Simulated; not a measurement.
One change: `N=C(F)CCl` becomes `N=CCCl`.

PBE0-D4/def2-TZVP geometries, multiplicity 1. Each molecule was computed in one conformer, which needn't be the lowest.

```
                                          property  `N=C(F)CCl`
size of the dipole moment (ωB97M-V/def2-TZVPP) / D         2.41
                LUMO energy (PBE0/def2-TZVPP) / eV        -0.14
             HOMO energy (ωB97M-V/def2-TZVPP) / eV       -11.26
               LUMO energy (B3LYP/def2-TZVPP) / eV        -0.43
             HOMO–LUMO gap (B3LYP/def2-TZVPP) / eV         8.15
                 LUMO energy (PBE/def2-TZVPP) / eV        -1.26
```

Task: Give the same properties after the change, and the shifts. (Estimate.)

Result: the program gave:
| property | `N=CCCl` | shift |
| --- | --- | --- |
| size of the dipole moment (ωB97M-V/def2-TZVPP) / D | 2.49 | 0.08 |
| LUMO energy (PBE0/def2-TZVPP) / eV | -0.32 | -0.18 |
| HOMO energy (ωB97M-V/def2-TZVPP) / eV | -10.37 | 0.89 |
| LUMO energy (B3LYP/def2-TZVPP) / eV | -0.59 | -0.16 |
| HOMO–LUMO gap (B3LYP/def2-TZVPP) / eV | 7.13 | -1.02 |
| LUMO energy (PBE/def2-TZVPP) / eV | -1.48 | -0.22 |

With PBE0 the HOMO rises by 0.86 eV and the LUMO falls by 0.18 eV, so the gap narrows by about 1.04 eV. PBE moves the HOMO by 0.80 eV and ωB97M-V by 0.89 eV. Dipoles are sizes alone; their direction can turn.

B3LYP here is the variant with VWN-RPA as its local correlation; programs differ in this.

Positive LUMOs are unbound, so they and the gaps depend on the basis.

Wall times of runs on species here (8 atoms): PBE0-D4/def2-TZVPP single point (2 runs), 2.6 to 3.8 s each; B97M-V/def2-TZVPP single point (2 runs), 9.5 to 13 s each; wB97M-V/def2-TZVPP single point (2 runs), 10 to 14 s each; PBE0-D4/def2-TZVP relaxation (2 runs), 20 to 35 s each; PBE0-D4/def2-TZVP vibrational analysis (2 runs), 96 s to 2.4 min each. They ran on 2 threads of Arm Neoverse V1. The hosts were shared with other jobs. The program was a development build.
